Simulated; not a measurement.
**Nudged elastic band run: CH3N2**

Input:

```yaml
crystal:
  periodic: [false, false, false]
  atoms:
    - { symbol: H, position_ang: [0.572812, -1.080755, -0.511007] }
    - { symbol: "N", position_ang: [0.227133, -1.029044, 0.44326] }
    - { symbol: C, position_ang: [-0.268891, 1.196794, -0.499856] }
    - { symbol: "N", position_ang: [-0.489298, 2.242381, -0.985426] }
    - { symbol: H, position_ang: [0.741124, -0.384346, 1.037406] }
    - { symbol: H, position_ang: [-0.783079, -0.945131, 0.515723] }
magnetization:
  spin_polarized: true
  initial_magnetization: 1
basis:
  gaussian: { orbitals: def2-TZVP }
hamiltonian:
  xc: pbe
neb:
  order_check: false
  images: 7
  f_tol: 0.05
  max_iterations: 10
  final_atoms:
    - { symbol: H, position_ang: [-0.0753944, 0.57457138, -0.39812152] }
    - { symbol: "N", position_ang: [0.16892362, -1.15829536, 0.75280499] }
    - { symbol: C, position_ang: [-0.21159708, 1.48705197, -0.98206769] }
    - { symbol: "N", position_ang: [-0.35841624, 2.45840576, -1.59835367] }
    - { symbol: H, position_ang: [0.96661608, -1.41270384, 1.36214906] }
    - { symbol: H, position_ang: [-0.49033097, -1.94913092, 0.86368883] }
  initial_path:
    images:
      - { positions_ang: [[0.572812, -1.080755, -0.511007], [0.227133, -1.029044, 0.44326], [-0.268891, 1.196794, -0.499856], [-0.489298, 2.242381, -0.985426], [0.741124, -0.384346, 1.037406], [-0.783079, -0.945131, 0.515723]] }
      - { positions_ang: [[0.45803526, -0.82070802, -0.45991296], [0.24290058, -1.06166145, 0.43399332], [-0.24238163, 1.20310821, -0.58123274], [-0.47088421, 2.24668139, -1.0438164], [0.76013779, -0.5049163, 1.08407788], [-0.74800679, -1.06260483, 0.56699089]] }
      - { positions_ang: [[0.34325851, -0.56066104, -0.40881891], [0.25866817, -1.09427891, 0.42472664], [-0.21587226, 1.20942242, -0.66260947], [-0.45247043, 2.25098178, -1.1022068], [0.77915159, -0.6254866, 1.13074977], [-0.71293458, -1.18007865, 0.61825877]] }
      - { positions_ang: [[0.22848177, -0.30061406, -0.35772487], [0.27443575, -1.12689636, 0.41545996], [-0.18936289, 1.21573663, -0.74398621], [-0.43405664, 2.25528217, -1.1605972], [0.79816538, -0.7460569, 1.17742165], [-0.67786237, -1.29755248, 0.66952666]] }
      - { positions_ang: [[0.11370503, -0.04056708, -0.30663082], [0.29020334, -1.15951382, 0.40619328], [-0.16285353, 1.22205084, -0.82536294], [-0.41564286, 2.25958256, -1.2189876], [0.81717918, -0.8666272, 1.22409353], [-0.64279016, -1.4150263, 0.72079455]] }
      - { positions_ang: [[0.06643017, 0.11321754, -0.3295035], [0.25988341, -1.1592092, 0.49284621], [-0.17503941, 1.28830112, -0.86453913], [-0.4013362, 2.30928836, -1.31382912], [0.8545384, -1.00314636, 1.25860742], [-0.60467537, -1.54855246, 0.75651812]] }
      - { positions_ang: [[0.01915531, 0.26700215, -0.35237617], [0.22956348, -1.15890459, 0.57949913], [-0.1872253, 1.3545514, -0.90371531], [-0.38702955, 2.35899416, -1.40867064], [0.89189763, -1.13966552, 1.2931213], [-0.56656057, -1.68207861, 0.79224169]] }
      - { positions_ang: [[-0.02811955, 0.42078677, -0.37524884], [0.19924355, -1.15859997, 0.66615206], [-0.19941119, 1.42080169, -0.9428915], [-0.37272289, 2.40869996, -1.50351216], [0.92925685, -1.27618468, 1.32763518], [-0.52844577, -1.81560477, 0.82796526]] }
      - { positions_ang: [[-0.0753944, 0.57457138, -0.39812152], [0.16892362, -1.15829536, 0.75280499], [-0.21159708, 1.48705197, -0.98206769], [-0.35841624, 2.45840576, -1.59835367], [0.96661608, -1.41270384, 1.36214906], [-0.49033097, -1.94913092, 0.86368883]] }
```

Command:

```bash
$ dft run input.yaml --threads 4 --pin off --max-ram 5120MiB --backend cpu --events-out ev --progress --plain --runs-dir out
```

Output, in part (warnings, iteration lines, the closing report on the highest movable image, with atoms numbered from 0):

```
NEB end point (image 0): max|allowed force component| = 1.246e-2 eV/Å (the criterion of neb.relax_end_points is 1.000e-2)
NEB end point (image 8): max|allowed force component| = 1.167e-2 eV/Å (the criterion of neb.relax_end_points is 1.000e-2)
NEB iter   1: max|band force component| = 4.866e0 eV/Å  barrier→ = 0.4031 eV  barrier← = 0.5940 eV  Δτ_max = 0.0906 Å  (407 SCF iters)
NEB iter   2: max|band force component| = 1.177e0 eV/Å  barrier→ = 0.1657 eV  barrier← = 0.3567 eV  Δτ_max = 0.1944 Å  (253 SCF iters)
NEB iter   3: max|band force component| = 9.234e-1 eV/Å  barrier→ = 0.1557 eV  barrier← = 0.3466 eV  Δτ_max = 0.1421 Å  (264 SCF iters)
NEB iter   4: max|band force component| = 7.850e-1 eV/Å  barrier→ = 0.1505 eV  barrier← = 0.3414 eV  Δτ_max = 0.0649 Å  (254 SCF iters)
NEB iter   5: max|band force component| = 4.789e-1 eV/Å  barrier→ = 0.1514 eV  barrier← = 0.3424 eV  CI = image 3  Δτ_max = 0.1370 Å  (248 SCF iters)
NEB iter   6: max|band force component| = 5.059e-1 eV/Å  barrier→ = 0.1724 eV  barrier← = 0.3634 eV  CI = image 3  Δτ_max = 0.0607 Å  (252 SCF iters)
NEB iter   7: max|band force component| = 2.248e-1 eV/Å  barrier→ = 0.1781 eV  barrier← = 0.3690 eV  CI = image 3  Δτ_max = 0.0473 Å  (252 SCF iters)
NEB iter   8: max|band force component| = 1.749e-1 eV/Å  barrier→ = 0.1786 eV  barrier← = 0.3695 eV  CI = image 3  Δτ_max = 0.0236 Å  (253 SCF iters)
NEB iter   9: max|band force component| = 7.436e-2 eV/Å  barrier→ = 0.1789 eV  barrier← = 0.3698 eV  CI = image 3  Δτ_max = 0.0127 Å  (256 SCF iters)
NEB iter  10: max|band force component| = 2.898e-2 eV/Å  barrier→ = 0.1788 eV  barrier← = 0.3697 eV  CI = image 3  Δτ_max = 0.0000 Å  (613 SCF iters)
Total energy: -4059.18322135 eV, -149.1722319715 hartree
Atom 0 at     0.208559    -0.183722    -0.405033 Å, force     0.007630    -0.006943    -0.012505 eV/Å
Atom 1 at     0.270928    -1.085280     0.376826 Å, force    -0.000611    -0.000138     0.004262 eV/Å
Atom 2 at    -0.137483     1.108179    -0.784618 Å, force    -0.004332    -0.021052     0.025451 eV/Å
Atom 3 at    -0.440858     2.196051    -1.085385 Å, force    -0.003068     0.031642    -0.019237 eV/Å
Atom 4 at     0.786288    -0.746913     1.202517 Å, force     0.001448    -0.001259     0.001543 eV/Å
Atom 5 at    -0.687633    -1.288415     0.695792 Å, force    -0.001067    -0.002250     0.000486 eV/Å
Dipole moment:     0.057856    -0.700132     0.586724 e Å
```

The forces met the threshold. Another band between the same ends (7 images) ends at a top of the same energy, where a vibrational analysis finds 1 clearly imaginary mode.

Final band (atoms are numbered from 1 in the order of the input):

| image | path coordinate (Å) | energy (kcal/mol) | H1–N2 (Å) | H1–C3 (Å) |
| --- | --- | --- | --- | --- |
| 0 | 0.00 | 0.0 | 1.02 | 2.43 |
| 1 | 0.41 | 0.9 | 1.02 | 2.13 |
| 2 | 0.82 | 2.5 | 1.04 | 1.81 |
| 3 | 1.23 | 4.1 | 1.19 | 1.39 |
| 4 | 1.61 | -0.3 | 1.64 | 1.13 |
| 5 | 1.99 | -2.4 | 1.88 | 1.10 |
| 6 | 2.36 | -3.4 | 2.00 | 1.09 |
| 7 | 2.74 | -4.1 | 2.06 | 1.09 |
| 8 | 3.11 | -4.4 | 2.09 | 1.09 |

The run took 93 s on 4 threads of Arm Neoverse N1, with other jobs on the host, peak memory 0.18 GiB.
